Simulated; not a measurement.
C$_{4}$H$_{9}$O+ (`C/C=[O+]/CC`). Charge 1, multiplicity 1. The structure was optimised at the PBE0-D4/def2-TZVP level. It is one conformer, not always the lowest.

```xyz
14

C     0.077    2.434   -0.261
C    -0.071    1.129    0.354
O     0.508    0.132   -0.111
C     0.359   -1.216    0.500
C    -0.281   -2.126   -0.504
H     0.453    3.131    0.501
H     0.725    2.419   -1.134
H    -0.924    2.810   -0.513
H    -0.697    0.999    1.244
H    -0.220   -1.091    1.417
H     1.385   -1.495    0.735
H    -1.300   -1.817   -0.740
H     0.307   -2.182   -1.420
H    -0.323   -3.127   -0.068
```

(1) Give the Mulliken charges with r2SCAN, ωB97M-V, PBE in def2-TZVPP. (Estimate.)

Answers

(1) Computed: 
| atom | r2SCAN | ωB97M-V | PBE |
| --- | --- | --- | --- |
| C1 | -0.08 | -0.20 | -0.17 |
| C2 | 0.27 | 0.25 | 0.20 |
| O3 | -0.06 | -0.06 | 0.00 |
| C4 | 0.07 | -0.07 | -0.03 |
| C5 | -0.10 | -0.24 | -0.22 |
| H6 | 0.11 | 0.15 | 0.15 |
| H7 | 0.11 | 0.14 | 0.14 |
| H8 | 0.11 | 0.15 | 0.15 |
| H9 | 0.14 | 0.18 | 0.15 |
| H10 | 0.09 | 0.14 | 0.12 |
| H11 | 0.11 | 0.17 | 0.16 |
| H12 | 0.06 | 0.11 | 0.10 |
| H13 | 0.09 | 0.14 | 0.13 |
| H14 | 0.09 | 0.14 | 0.13 |

Wall times of runs on this molecule (14 atoms): PBE0-D4/def2-TZVPP single point, 1.5 s; B97M-V/def2-TZVPP single point, 3.8 s; wB97M-V/def2-TZVPP single point, 5.5 s; PBE0-D4/def2-TZVP relaxation, 23 s; PBE0-D4/def2-TZVP vibrational analysis, 1.7 min. They ran on 4 threads (processor not recorded). The program was a development build.
